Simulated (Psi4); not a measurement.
Psi4 was given this input:
```
memory 2 GB

molecule mol {
1 4
  Si   -0.006668   -0.002780    0.122759
  H     0.047787    1.131724   -0.834069
  H     0.045568   -1.092808   -0.884561
}

set basis def2-sv(p)
set reference uhf

energy('mp2')
print_variables()
```

Q: What SCF-reference <S^2> does Psi4 with MP2/def2-SV(P) give?

A: 3.768

Q: Estimate the total energy that MP2/def2-SV(P) returns for this input.

A: -289.5384 Eh

Q: Give the number of basis functions at the level MP2/def2-SV(P).

A: 22

Q: What is the computed MP2 correlation energy (MP2/def2-SV(P))?

A: -0.0513 Eh

These values belong to the state on which the SCF converged, which isn't shown to be the lowest.
